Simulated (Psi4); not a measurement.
# C2H3O (acetyl radical): UMP2/def2-SVP (density fitting, density fitting for correlation, sweep point 4)

What is the vertical ionisation energy of C2H3O (acetyl radical) at UMP2/def2-SVP (density fitting, density fitting for correlation, sweep point 4)? The job is set up through a Python script.

The results are computed with Psi4 1.11.

4 further runs of the same task are left out: 4 set aside as unsound or not needed.

## (1) The molecule

The species is C2H3O (6 atoms), meant as a doublet with charge 0. SMILES: `C[C]=O`. The shape is that of a PBE0-D4/def2-TZVP optimisation.

Bond lengths: C1–C2 1.497 Å, C2–O3 1.175 Å, C1–H4 1.091 Å, C1–H5 1.094 Å, C1–H6 1.092 Å. Angles: C1–C2–O3 129.3°, C2–C1–H4 108.7°, C2–C1–H5 111.4°, C2–C1–H6 108.4°, H4–C1–H5 110.6°, H4–C1–H6 107.1°, H5–C1–H6 110.5°.

## (2) The energy at UMP2/def2-SVP (density fitting, density fitting for correlation, sweep point 4)

Contents of c2h3o.py:

```python
import psi4

psi4.set_memory('1600 MB')
psi4.set_num_threads(1)
psi4.core.set_output_file('output.dat', False)

molecule = psi4.geometry("""
0 2
C     -0.150600     0.360900    -0.246200
C     -0.095300    -0.937800     0.496900
O      0.811800    -1.439800     1.050900
H     -0.929700     0.983800     0.196900
H      0.814100     0.875700    -0.222400
H     -0.450200     0.157100    -1.276100
symmetry c1
""")

options = {'reference': 'uhf', 'puream': True, 'scf_type': 'df', 'num_frozen_docc': 3, 'd_convergence': 1e-05, 'e_convergence': 1e-05, 'maxiter': 150}
psi4.set_options(options)

result = psi4.energy('mp2/def2-SVP')
print(f'mp2/def2-SVP energy: {result:.10f} Eh')
```

The run is started by

```bash
$ python c2h3o.py
```

output.dat:

```text
[...]
  Running in c1 symmetry.
[...]
  Nuclear repulsion =   63.255822701475459
[...]
  Multiplicity = 2
[...]
  Nalpha       = 12
  Nbeta        = 11
[...]
    Number of basis functions: 57
[...]
   @DF-UHF iter   1:  -152.09395892371441   -7.34555e-01   7.03901e-03 ADIIS/DIIS
[...]
   @DF-UHF iter  10:  -152.18132688126576   -7.26746e-06   4.70461e-06 DIIS
[...]
   @S^2 Observed:                7.622650416E-01
[...]
    Orbital Energies [Eh]
    ---------------------
    Alpha Occupied:
       1A    -20.590238     2A    -11.341200     3A    -11.267592
       4A     -1.426382     5A     -1.030034     6A     -0.764888
       7A     -0.679840     8A     -0.655489     9A     -0.623552
      10A     -0.568222    11A     -0.533102    12A     -0.360776
    Alpha Virtual:
      13A      0.149326    14A      0.179317    15A      0.241577
      16A      0.242688    17A      0.386556    18A      0.392882
      19A      0.595310    20A      0.627292    21A      0.663886
      22A      0.696905    23A      0.707429    24A      0.817166
      25A      0.851097    26A      0.879960    27A      0.880724
[...]
  @DF-UHF Final Energy:  -152.18132688126576
   => Energetics <=
    Nuclear Repulsion Energy =             63.2558227014754593
    One-Electron Energy =                -331.8588020087166797
    Two-Electron Energy =                 116.4216524259754806
    Total Energy =                       -152.1813268812657611
  UHF NO Occupations:
  HONO-2 :   10  A 1.9976673
  HONO-1 :   11  A 1.9973285
[...]
 Multipole Moments:
 ------------------------------------------------------------------------------------
     Multipole            Electronic (a.u.)      Nuclear  (a.u.)        Total (a.u.)
 ------------------------------------------------------------------------------------
 L = 1.  Multiply by 2.5417464519 to convert [e a0] to [Debye]
 Dipole X            :          0.6709866           -1.1462802           -0.4752936
 Dipole Y            :         -2.8753658            3.7120173            0.8366515
 Dipole Z            :          1.8140164           -2.4270709           -0.6130545
 Magnitude           :                                                    1.1409319
[...]
```

On the terminal:

```text
mp2/def2-SVP energy: -152.6135962831 Eh
```

It took 1.5 s on 1 thread of Intel Xeon 6975P-C (Granite Rapids), shared host; peak memory 0.19 GiB.

## (3) The singlet cation at the same level

Contents of calc.py:

```python
import psi4

psi4.set_memory('1600 MB')
psi4.set_num_threads(1)
psi4.core.set_output_file('c2h3o.out', False)

molecule = psi4.geometry("""
1 1
C     -0.150600     0.360900    -0.246200
C     -0.095300    -0.937800     0.496900
O      0.811800    -1.439800     1.050900
H     -0.929700     0.983800     0.196900
H      0.814100     0.875700    -0.222400
H     -0.450200     0.157100    -1.276100
symmetry c1
""")

psi4.set_options(dict(basis='def2-SVP', puream=True, scf_type='df', num_frozen_docc=3, d_convergence=1e-05, e_convergence=1e-05))

e_tot, wfn = psi4.energy('mp2', return_wfn=True)
print(f'mp2 energy: {e_tot:.10f} Eh')
```

The run is started by

```bash
$ python calc.py
```

c2h3o.out:

```text
[...]
  Running in c1 symmetry.
[...]
  Nuclear repulsion =   63.255822701475459
[...]
  Multiplicity = 1
[...]
  Nalpha       = 11
  Nbeta        = 11
[...]
    Number of basis functions: 57
[...]
   @DF-RHF iter   1:  -151.73661398694878   -3.77210e-01   8.40547e-03 ADIIS/DIIS
[...]
   @DF-RHF iter   8:  -151.87081863717998   -7.85917e-06   9.97014e-06 DIIS
[...]
    Orbital Energies [Eh]
    ---------------------
    Doubly Occupied:
       1A    -20.984722     2A    -11.738031     3A    -11.553337
       4A     -1.777877     5A     -1.309527     6A     -1.069771
       7A     -0.948943     8A     -0.937440     9A     -0.931698
      10A     -0.835554    11A     -0.828557
[...]
  @DF-RHF Final Energy:  -151.87081863717998
   => Energetics <=
    Nuclear Repulsion Energy =             63.2558227014754593
    One-Electron Energy =                -324.4225182037658897
    Two-Electron Energy =                 109.2958768651104720
    Total Energy =                       -151.8708186371799798
[...]
 Multipole Moments:
 ------------------------------------------------------------------------------------
     Multipole            Electronic (a.u.)      Nuclear  (a.u.)        Total (a.u.)
 ------------------------------------------------------------------------------------
 L = 1.  Multiply by 2.5417464519 to convert [e a0] to [Debye]
 Dipole X            :          0.3246169           -1.1462802           -0.8216633
 Dipole Y            :         -2.9645719            3.7120173            0.7474454
 Dipole Z            :          1.7590321           -2.4270709           -0.6680387
 Magnitude           :                                                    1.2961794
[...]
```

Standard output:

```text
mp2 energy: -152.3297268777 Eh
```

Wall time 1.6 s (1 thread of Intel Xeon 6975P-C (Granite Rapids), shared host); peak memory 0.19 GiB.

## (4) Results

Level: UMP2/def2-SVP (density fitting, density fitting for correlation, sweep point 4), 3 core orbitals frozen.

```
                                                                 quantity          value
                                              doublet C2H3O: total energy  -152.61360 Eh
doublet C2H3O: HOMO energy (Hartree–Fock orbitals) (highest over α and β)       -9.82 eV
 doublet C2H3O: LUMO energy (Hartree–Fock orbitals) (lowest over α and β)        3.17 eV
               doublet C2H3O: correlation energy (3 core orbitals frozen)     -432.3 mEh
                         doublet C2H3O: ⟨S²⟩ of the reference determinant          0.762
                                             singlet cation: total energy  -152.32973 Eh
                      singlet cation: HOMO energy (Hartree–Fock orbitals)      -22.55 eV
                      singlet cation: LUMO energy (Hartree–Fock orbitals)       -7.08 eV
                    singlet cation: HOMO–LUMO gap (Hartree–Fock orbitals)       15.46 eV
              singlet cation: correlation energy (3 core orbitals frozen)     -458.9 mEh
                       vertical ionisation energy (to the singlet cation)       7.724 eV
```

Removing an electron at fixed nuclei costs 7.72 eV (178 kcal/mol). 
